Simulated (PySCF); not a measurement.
# OCS (carbonyl sulfide) at 6 levels

Wanted: a comparison of 6 runs (HF/STO-3G, B3LYP/def2-TZVP, BHLYP/def2-TZVP, M06-2X/def2-TZVP, r2SCAN/def2-TZVP, wB97M-V/def2-TZVP) of OCS (carbonyl sulfide). The job is set up through a Python script.

The calculation is run with PySCF 2.14.0.

1 further run of the same task is left out (set aside as unsound or not needed).

### 1 The system as given

OCS has 3 atoms, charge 0, and is taken as a singlet. SMILES: `O=C=S`. The shape is that of a PBE0-D4/def2-TZVP optimisation.

Bond lengths: O1–C2 1.152 Å, C2–S3 1.558 Å. Angles: O1–C2–S3 180.0°.

### 2 The energy at HF/STO-3G (run 1)

The input, mol.xyz:

```xyz
3
COS
O      0.921990     0.684410     0.582150
C      0.096740     0.071800     0.061080
S     -1.018720    -0.756210    -0.643230
```

The input, run.py:

```python
from pyscf import gto, scf

system = gto.Mole()
system.atom = 'mol.xyz'
system.spin = 0
system.basis = 'sto-3g'
system.verbose = 4
system.charge = 0
system.max_memory = 1860
system.build()

calc0 = scf.RHF(system)
calc0.conv_tol = 1e-10
calc0.kernel()
if not calc0.converged:
    calc0 = calc0.newton().run(calc0.mo_coeff, calc0.mo_occ)

e_final = calc0.e_tot
print('Final energy', e_final)
```

The run is started by

```bash
OMP_NUM_THREADS=1 python run.py
```

The log of the run:

```text
PySCF version 2.14.0

[... 55 lines left out ...]
converged SCF energy = -504.402539766985
Final energy -504.4025397669847
```

It took 0.57 s on 1 thread of Arm Neoverse V2, shared host; peak memory 0.097 GiB.

### 3 A single-point energy at B3LYP/def2-TZVP (run 2)

The input, run.py:

```python
from pyscf import gto, dft

molecule = gto.M(
    atom=[
    ('O', (0.921990, 0.684410, 0.582150)),
    ('C', (0.096740, 0.071800, 0.061080)),
    ('S', (-1.018720, -0.756210, -0.643230)),
],
    verbose=3,
    spin=0,
    basis='def2-tzvp',
    max_memory=1860,
)

myscf = dft.RKS(molecule, xc='b3lyp')
myscf.grids.level = 5
myscf.conv_tol = 1e-10
myscf.kernel()
if not myscf.converged:
    myscf = myscf.newton().run(myscf.mo_coeff, myscf.mo_occ)

etot = myscf.e_tot
print(f'total energy: {etot:.8f} hartree')
```

The run is started by

```bash
OMP_NUM_THREADS=1 python run.py
```

The log of the run:

```text
converged SCF energy = -511.61941878874
total energy: -511.61941879 hartree
```

It took 9.6 s on 1 thread of Arm Neoverse V2, shared host; peak memory 0.48 GiB.

Runs 3 to 5 aren't shown in full; the table further down has their settings and results.

### 4 The energy at wB97M-V/def2-TZVP (run 6)

The input, input.py:

```python
from pyscf import gto, dft

molecule = gto.Mole()
molecule.atom = '''
O    0.921990   0.684410   0.582150
C    0.096740   0.071800   0.061080
S   -1.018720  -0.756210  -0.643230
'''
molecule.max_memory = 1860
molecule.charge = 0
molecule.basis = 'def2-tzvp'
molecule.verbose = 3
molecule.build()

myscf = dft.RKS(molecule)
myscf.xc = 'wb97m-v'
myscf.conv_tol = 1e-10
myscf.nlcgrids.level = 1
myscf.grids.level = 5
myscf.kernel()
if not myscf.converged:
    myscf = myscf.newton().run(myscf.mo_coeff, myscf.mo_occ)

energy = myscf.e_tot
print(f'total energy: {energy:.8f} hartree')
```

The run is started by

```bash
OMP_NUM_THREADS=1 python input.py
```

The log of the run:

```text
converged SCF energy = -511.552506138381
total energy: -511.55250614 hartree
```

It took 35 s on 1 thread of Arm Neoverse V2, shared host; peak memory 0.53 GiB.

### 5 The series

| run | level | integration grid | nlc grid | energy (Eh) | dipole moment (D) | HOMO energy (eV) | LUMO energy (eV) | wall time |
| --- | --- | --- | --- | --- | --- | --- | --- | --- |
| 1 | HF/STO-3G | – | – | -504.402540 | 0.07 | -7.54 | 7.75 | 0.57 s |
| 2 | B3LYP/def2-TZVP | 5 | – | -511.619419 | 0.75 | -8.41 | -1.06 | 9.6 s |
| 3 | BHLYP/def2-TZVP | 5 | – | -511.534981 | 0.78 | -9.74 | 0.28 | 9.3 s |
| 4 | M06-2X/def2-TZVP | 5 | – | -511.539423 | 0.74 | -9.81 | 0.20 | 20 s |
| 5 | r2SCAN/def2-TZVP | 5 | – | -511.521189 | 0.68 | -7.74 | -1.60 | 19 s |
| 6 | wB97M-V/def2-TZVP | 5 | 1 | -511.552506 | 0.69 | -10.75 | 1.46 | 35 s |

### 6 Outcome

```
            quantity          value
 run 6: total energy  -511.55251 Eh
run 6: dipole moment         0.69 D
  run 6: HOMO energy      -10.75 eV
  run 6: LUMO energy        1.46 eV
run 6: HOMO–LUMO gap       12.21 eV
```

In words: The dipole moment (its size) runs from 0.07 D (HF/STO-3G) to 0.78 D (BHLYP/def2-TZVP). The two ends differ in method and basis. The HOMO–LUMO gap runs from 6.14 eV (r2SCAN/def2-TZVP) to 15.29 eV (HF/STO-3G). Totals of different functionals can't be ranked against each other. In run 1 the basis is minimal, so the values are rough. All runs together took 93 s, the longest 35 s.
